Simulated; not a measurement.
Cartesian coordinates in Å:
```
C -0.043 -1.753 -0.920
O 0.540 -1.087 0.174
C 1.066 0.161 -0.147
S -0.152 1.445 -0.525
C -0.922 1.585 1.093
H 0.697 -1.928 -1.713
H -0.877 -1.179 -1.338
H -0.408 -2.712 -0.554
H 1.657 0.479 0.714
H 1.717 0.114 -1.031
H -1.748 2.290 0.999
H -1.313 0.620 1.416
H -0.215 1.965 1.833
```

Charge 0, multiplicity 1.

Problem. List the PBE0/def2-TZVPP orbital energies in eV. (Best estimate.)

Solution. The calculation gave: Occupied: -2422.11, -523.06, -280.17, -279.22, -278.70, -217.42, -161.28, -161.18, -161.04, -29.44, -22.27, -20.28, -18.67, -16.50, -13.93, -13.81, -13.08, -12.01, -11.87, -11.05, -10.45, -9.98, -8.82, -7.55, -6.56. Lowest empty: 0.98, 1.38, 2.17, 2.21, 2.37, 2.71, 3.12, 3.35.
